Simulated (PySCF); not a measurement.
Potential energy curve for SMILES FC(F)F, singlet. The C1–F5 bond (C1 also carries F, F, H; F5 carries nothing else) is varied alone, starting from the PBE0/def2-TZVP optimised geometry. Each curve is given relative to its own lowest point near equilibrium.

```json
[
 {"R / Å": "1.07", "A": "148.7", "B": "111.3", "C": "131.6"},
 {"R / Å": "1.14", "A": "79.9", "B": "53.5", "C": "65.9"},
 {"R / Å": "1.19", "A": "47.5", "B": "28.2", "C": "36.3"},
 {"R / Å": "1.27", "A": "16.2", "B": "6.5", "C": "9.8"},
 {"R / Å": "1.30", "A": "9.4", "B": "2.7", "C": "4.7"},
 {"R / Å": "1.33", "A": "4.7", "B": "0.6", "C": "1.6"},
 {"R / Å": "1.37", "A": "1.1", "B": "0.0", "C": "0.0"},
 {"R / Å": "1.41", "A": "0.0", "B": "1.4", "C": "0.8"},
 {"R / Å": "1.46", "A": "1.4", "B": "5.3", "C": "4.2"},
 {"R / Å": "1.55", "A": "9.5", "B": "16.5", "C": "15.4"},
 {"R / Å": "1.66", "A": "24.9", "B": "33.9", "C": "33.8"},
 {"R / Å": "1.80", "A": "48.2", "B": "58.3", "C": "60.3"},
 {"R / Å": "2.01", "A": "83.2", "B": "94.0", "C": "100.2"},
 {"R / Å": "2.17", "A": "106.1", "B": "118.1", "C": "128.5"},
 {"R / Å": "2.42", "A": "131.1", "B": "149.5", "C": "166.9"},
 {"R / Å": "2.69", "A": "139.5", "B": "175.4", "C": "200.0"},
 {"R / Å": "2.94", "A": "128.7", "B": "193.3", "C": "223.4"},
 {"R / Å": "3.26", "A": "96.6", "B": "209.6", "C": "244.9"},
 {"R / Å": "3.59", "A": "60.2", "B": "220.4", "C": "259.0"},
 {"R / Å": "4.02", "A": "28.7", "B": "228.4", "C": "268.7"},
 {"R / Å": "4.67", "A": "17.1", "B": "233.5", "C": "274.6"}
]
```

Energies in mEh.

Question: Assign the columns to these levels of theory: PySCF with CCSD(T) on RHF/6-31G, 4 core orbitals frozen; restricted B3LYP/3-21G in PySCF; PySCF with restricted BP86/6-31G*, spherical d.

Answer: A is RCCSD(T); B is RKS-BP86/6-31G*; C is RKS-B3LYP/3-21G.

The restricted form behind RKS-BP86/6-31G*, RKS-B3LYP/3-21G keeps the bonding electrons paired and can't separate into open-shell fragments. The T1 diagnostic of CCSD on the restricted reference of RCCSD(T) exceeds 0.045 at 2.69 to 4.67 Å.
